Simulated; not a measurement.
Job for the program: R-BHLYP/def2-TZVPPD on CH4 (SMILES C). Files ending in .json are basis or fitting sets from the Basis Set Exchange.

Input:
```yaml
crystal:
  periodic: [false, false, false]
  atoms:
    - {symbol: C, position_ang: [-0.01156327, -0.11300561, 2.89011550]}
    - {symbol: H, position_ang: [0.99656198, 0.20099050, 2.62119214]}
    - {symbol: H, position_ang: [-0.67512044, 0.75185024, 2.89035600]}
    - {symbol: H, position_ang: [-0.37225496, -0.85410555, 2.17801605]}
    - {symbol: H, position_ang: [0.00284445, -0.54893085, 3.88768074]}
basis:
  gaussian:
    orbitals: def2-TZVPPD.json
hamiltonian:
  xc: {name: BHLYP}
scf: {lower_state_search: off}
```

### Question
What total energy does the run end on?

### Answer
-40.5026 hartree.
